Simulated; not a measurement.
## C4H10S, SMILES CCC(C)S: a ranking of conformers, step by step

With the program's Python interface.

Run as a notebook:

```python
import dft as az
from rdkit import Chem
from rdkit.Chem import AllChem
```

```python
rd = Chem.AddHs(Chem.MolFromSmiles("CCC(C)S"))
ids = list(AllChem.EmbedMultipleConfs(rd, numConfs=20, randomSeed=122, pruneRmsThresh=0.4))
field = [energy for _, energy in AllChem.MMFFOptimizeMoleculeConfs(rd)]
distinct = {round(e, 2): i for i, e in zip(ids, field)}
chosen = sorted(distinct.items())[:4]
found = []
for force_field, index in chosen:
    molecule = az.Crystal.molecule()
    for atom, xyz in zip(rd.GetAtoms(), rd.GetConformer(index).GetPositions()):
        molecule = molecule.atom(atom.GetSymbol(), xyz.round(5).tolist())
    model = (
        molecule.calculation()
        .basis(gaussian="6-31G*")
        .functional("b3lyp", dispersion="d4")
    )
    found.append(model.run().report["free_energy_ev"])
print("conformer   MMFF (kcal/mol)   this level (kJ/mol)")
for (force_field, index), e in zip(chosen, found):
    print(f"{index:9d} {force_field - chosen[0][0]:17.2f} {96.485332 * (e - min(found)):17.3f}")
```

    conformer   MMFF (kcal/mol)   this level (kJ/mol)
            0              0.00             3.455
            2              0.22             2.605
            1              0.31             0.000
            3              0.71             2.244

Caveats:
- The conformers keep their force-field geometries.
- b3lyp holds the VWN-RPA fit, as in Gaussian; the form of ORCA and Turbomole is b3lyp5.
- Wall time of the script: 20 s on 1 thread of Arm Neoverse V1 (shared host), peak memory 0.35 GiB.
